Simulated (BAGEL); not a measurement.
# singlet [C3H3]+: a chain of runs

We compute a single-point energy (singlet [C3H3]+, HF/3-21G), then a structure relaxation (doublet C3H3, CASSCF(3,3)/3-21G) of C3H3. 

The results are computed with BAGEL 1.2.2.

5 further runs of the same task are left out: 5 that didn't finish.

### 1 The structure to begin with

[C3H3]+ has 6 atoms, charge +1, and is taken as a singlet. SMILES of the parent species: `C#C[CH2]`. The shape comes from a force field and isn't a relaxed structure. That shape belongs to the parent species and isn't relaxed for this state.

Bond lengths: C1–C2 1.169 Å, C2–C3 1.387 Å, C1–H4 1.029 Å, C3–H5 1.115 Å, C3–H6 1.100 Å. Angles: C1–C2–C3 177.7°, C2–C1–H4 174.5°, C2–C3–H5 120.5°, C2–C3–H6 122.1°, H5–C3–H6 117.4°.

### 2 A single-point energy at HF/3-21G (density fitting with svp-jkfit) (run 1)

hf.json

```json
{ "bagel" : [

{
  "title" : "molecule",
  "basis" : "3-21g",
  "df_basis" : "svp-jkfit",
  "angstrom" : false,
  "geometry" : [
    { "atom" : "C", "xyz" : [ -2.30943430, -1.21433801, -1.08243512 ] },
    { "atom" : "C", "xyz" : [ -0.51287167, -0.24717618, -0.23432604 ] },
    { "atom" : "C", "xyz" : [  1.66598255,  0.80729100,  0.76911853 ] },
    { "atom" : "H", "xyz" : [ -3.94366945, -1.89728503, -1.88575770 ] },
    { "atom" : "H", "xyz" : [  3.46178929,  0.79897621, -0.33126899 ] },
    { "atom" : "H", "xyz" : [  1.71757207,  1.63158954,  2.67755295 ] }
  ]
},
{ "title" : "hf", "charge" : 1 },
{ "title" : "print", "file" : "orbitals.molden", "orbitals" : true }

]}
```

Started as:

```console
BAGEL_NUM_THREADS=1 BAGEL hf.json > hf.out
```

What it wrote:

```text
* using 1 threads per process

  ===============================================================
  ===============================================================

  *** Geometry ***

  { "atom" : "C", "xyz" : [     -2.309434,     -1.214338,     -1.082435 ] },
  { "atom" : "C", "xyz" : [     -0.512872,     -0.247176,     -0.234326 ] },
  { "atom" : "C", "xyz" : [      1.665983,      0.807291,      0.769119 ] },
  { "atom" : "H", "xyz" : [     -3.943669,     -1.897285,     -1.885758 ] },
  { "atom" : "H", "xyz" : [      3.461789,      0.798976,     -0.331269 ] },
  { "atom" : "H", "xyz" : [      1.717572,      1.631590,      2.677553 ] },

  Number of auxiliary basis functions:      279

  Since a DF basis is specified, we compute 2- and 3-index integrals:
    o Being stored without compression. Storage requirement is 0.002 GB

  Number of basis functions:       33
  Number of electrons      :       21

    * METHOD: MOLECULE                             0.05

  *** RHF ***

  === Nuclear Repulsion ===
    54.0225753287

      * DIIS with orbital gradients will be used.

  === RHF iteration (3-21g) ===
      0       -114.23459301          0.02325967           0.00
      1       -114.28938821          0.01112716           0.00
      2       -114.29887007          0.00396706           0.00
      3       -114.30049274          0.00103499           0.00
      4       -114.30061173          0.00034847           0.00
      5       -114.30064250          0.00012938           0.00
      6       -114.30064821          0.00005414           0.00
      7       -114.30064927          0.00002476           0.00
      8       -114.30064952          0.00000715           0.00
      9       -114.30064954          0.00000214           0.00
     10       -114.30064954          0.00000088           0.00
     11       -114.30064954          0.00000024           0.00
     12       -114.30064954          0.00000010           0.00
     13       -114.30064954          0.00000005           0.00
     14       -114.30064954          0.00000003           0.00
     15       -114.30064954          0.00000001           0.00
     16       -114.30064954          0.00000000           0.00
    * SCF iteration converged.

    * Permanent dipole moment:
           (   -0.516851,    -0.230791,    -0.226878) a.u.

    * METHOD: HF                                   0.10

    * METHOD: PRINT                                0.00

  ===============================================================
```

It took 0.38 s on 1 thread of Intel Xeon Platinum 8375C at 2.90GHz (Ice Lake), shared host.

### 3 Doublet neutral C3H3: a structure relaxation at CASSCF(3,3)/3-21G (density fitting with svp-jkfit, 2 states averaged) (run 2)

input.json

```json
{ "bagel": [

{
  "title": "molecule",
  "basis": "3-21g",
  "df_basis": "svp-jkfit",
  "angstrom": false,
  "geometry": [
    { "atom": "C", "xyz": [ -2.30943430, -1.21433801, -1.08243512 ] },
    { "atom": "C", "xyz": [ -0.51287167, -0.24717618, -0.23432604 ] },
    { "atom": "C", "xyz": [  1.66598255,  0.80729100,  0.76911853 ] },
    { "atom": "H", "xyz": [ -3.94366945, -1.89728503, -1.88575770 ] },
    { "atom": "H", "xyz": [  3.46178929,  0.79897621, -0.33126899 ] },
    { "atom": "H", "xyz": [  1.71757207,  1.63158954,  2.67755295 ] }
  ]
},
{ "title": "hf", "charge": 1 },
{
  "title": "optimize",
  "opttype": "energy",
  "target": 0,
  "maxiter": 40,
  "method": [
    {
      "title": "casscf",
      "nstate": 2,
      "nact": 3,
      "nclosed": 9,
      "nspin": 1,
      "active": [8, 11, 13],
      "maxiter": 200,
      "natocc": true
    }
  ]
}

]}
```

Started as:

```console
BAGEL_NUM_THREADS=1 BAGEL input.json > input.out
```

What it wrote:

```text
* using 1 threads per process

  ===============================================================
  ===============================================================

  *** Geometry ***

  { "atom" : "C", "xyz" : [     -2.309434,     -1.214338,     -1.082435 ] },
  { "atom" : "C", "xyz" : [     -0.512872,     -0.247176,     -0.234326 ] },
  { "atom" : "C", "xyz" : [      1.665983,      0.807291,      0.769119 ] },
  { "atom" : "H", "xyz" : [     -3.943669,     -1.897285,     -1.885758 ] },
  { "atom" : "H", "xyz" : [      3.461789,      0.798976,     -0.331269 ] },
  { "atom" : "H", "xyz" : [      1.717572,      1.631590,      2.677553 ] },

  Number of auxiliary basis functions:      279

  Since a DF basis is specified, we compute 2- and 3-index integrals:
    o Being stored without compression. Storage requirement is 0.002 GB

[... 18 lines left out ...]
    * SCF iteration converged.
[... 1 line left out ...]
    * Permanent dipole moment:
[... 41 lines left out ...]
    * Permanent dipole moment: Relaxed
[... 30 lines left out ...]
  === Convergence status ===

                         Maximum     Tolerance   Converged?
  * Gradient            0.086803      0.000300           No
  * Displacement        0.145534      0.001200           No
  * Energy change    -114.620316      0.000001           No

  *** Geometry optimization started ***
     iter         energy               grad rms       time

      1       -114.62031559          0.03387704        1.22
      2       -114.60173180          0.01282120        2.42
      3       -114.58766104          0.03015195        1.45
      4       -114.56301121          0.05003091        1.76
  ERROR: EXCEPTION RAISED:  Internal coordinate transformation currently requires that we have only one molecule -- consider using "explicitbond".
```

It took 7.5 s on 1 thread of Intel Xeon Platinum 8375C at 2.90GHz (Ice Lake), shared host.

The run ended with an error.

### 4 Summary of results

| quantity | value |
| --- | --- |
| run 1, HF/3-21G: total energy | -114.30065 Eh |
| run 1, HF/3-21G: HOMO energy | -18.53 eV |
| run 1, HF/3-21G: LUMO energy | -6.96 eV |
| run 1, HF/3-21G: HOMO–LUMO gap | 11.56 eV |
| doublet neutral C3H3 | no result (crashed) |

What this shows: 1 of the 2 runs did not end normally.
